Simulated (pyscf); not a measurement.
5 gas-phase steps of one pattern: four-centre exchange on the singlet surface, Cl–H + F–Nb or Cl–H + F–Ta or Cl–Nb + F–H broken and Cl–H + F–Nb or Cl–Nb + F–H or Cl–Ta + F–H formed. Single points on ωB97X-D3(BJ)/def2-SVP structures (PySCF, gas phase). Electronic energies in kJ/mol, between the relaxed ends of the descent from the saddle (adducts or complexes of the species named), with the reactant end as zero; ΔE‡ and ΔE at ωB97X-D3(BJ)/def2-TZVP. Rows were drawn at random from the steps of this pattern with a verified saddle, stable references and a bound adduct at one end at least.

```json
[
 {"row": "1", "step": "Cl–Nb(Cl)(Cl)(Cl)–Cl + HF → HCl + F–Nb(Cl)(Cl)(Cl)–Cl", "ΔE": "-12.5", "ΔE‡": "41.1"},
 {"row": "2", "step": "HO–Nb(F)(F)(F)–F + HCl → HO–Nb(F)(F)(F)–Cl + HF", "ΔE": "+15.3", "ΔE‡": "46.2"},
 {"row": "3", "step": "F–Nb(F)(F)(F)–F + HCl → HF + F–Nb(F)(F)(F)–Cl", "ΔE": "+15.8", "ΔE‡": "54.4"},
 {"row": "4", "step": "F–Ta(F)(F)(F)–F + HCl → HF + F–Ta(F)(F)(F)–Cl", "ΔE": "+16.2", "ΔE‡": "49.7"},
 {"row": "5", "step": "HO–Ta(F)(F)(F)–F + HCl → HO–Ta(F)(F)(F)–Cl + HF", "ΔE": "+18.3", "ΔE‡": "?"}
]
```

Fit ΔE‡ = a + b·ΔE to the other rows and predict row 5.

Over the 4 complete rows the means are +8.7 (ΔE) and 47.9 (ΔE‡); least squares gives b = 0.32 and a = 45.1 kJ/mol, with residuals of 2.9 kJ/mol (root mean square; largest 4.2, row 3). For row 5: 45.1 + 0.32 × (+18.3) = 51.0 kJ/mol, an extrapolation. The computed barrier is 43.6 kJ/mol, 7.4 under the line. The scatter is large against the spread of the barriers, so the line says little here. Each barrier is that of the saddle found. Elements past Kr carry the def2 core potentials, without spin-orbit coupling.
